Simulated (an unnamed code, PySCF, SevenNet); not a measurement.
## Cohesive energy of rock-salt CaO: levels of theory against measurement

Reference value: 5.53 ± 0.03 eV/atom (worked out here from tabulated enthalpies at 298 K, copied from a table, unchecked, brought to a static lattice with a Debye model, atoms in their spin–orbit ground levels; inputs from the CRC Handbook).

**Question.** What do SevenNet-0, LDA, PBE, PBEsol-D3(BJ), r²SCAN, r²SCAN0, Hartree–Fock give, and how far is each from the reference?

**Answer.** 
```csv
level (code),value (eV/atom),cell (Å³/atom),error (eV/atom)
SevenNet-0,5.25,14.16,-0.28
LDA (unnamed code),6.35,13.04,+0.82
PBE (unnamed code),5.46,14.09,-0.07
PBEsol-D3(BJ) (unnamed code),6.07,13.16,+0.54
r²SCAN (unnamed code),5.68,13.78,+0.15
r²SCAN0 (unnamed code),5.41,13.64,-0.12
Hartree–Fock (PySCF),3.69 ± 0.06,14.44,-1.84
```

Leaving aside SevenNet-0 (doubt noted below): Once the reference is moved by up to 0.20 eV/atom (a margin picked here for doubts on the reference and the settings) and values within 0.03 eV/atom count as equal, the nearest can be PBE (-0.07 eV/atom), r²SCAN0 (-0.12 eV/atom) or r²SCAN (+0.15 eV/atom). Farthest off among them: Hartree–Fock (-1.84 eV/atom).

Free atoms are spin-polarised, in the lowest state found; at levels without +SOC their spin–orbit coupling is left out.  A ± on a computed value is a rough bar: the spread of its extrapolation, a floor set from checks against published values, or a statistical error. SevenNet-0: free atoms can lie outside what these potentials were trained on. Each level is taken at its own relaxed cell. Cutoffs and k meshes differ between the levels. The unnamed code's density-functional and Hartree–Fock values are scalar-relativistic unless marked +SOC, with PAW data made under PBE.

Machine-learned potentials (SevenNet-0) are trained on DFT data: a solid inside that data is no test of them.

Differences are worked out from the printed values.

The unnamed code is a program for electronic structure.
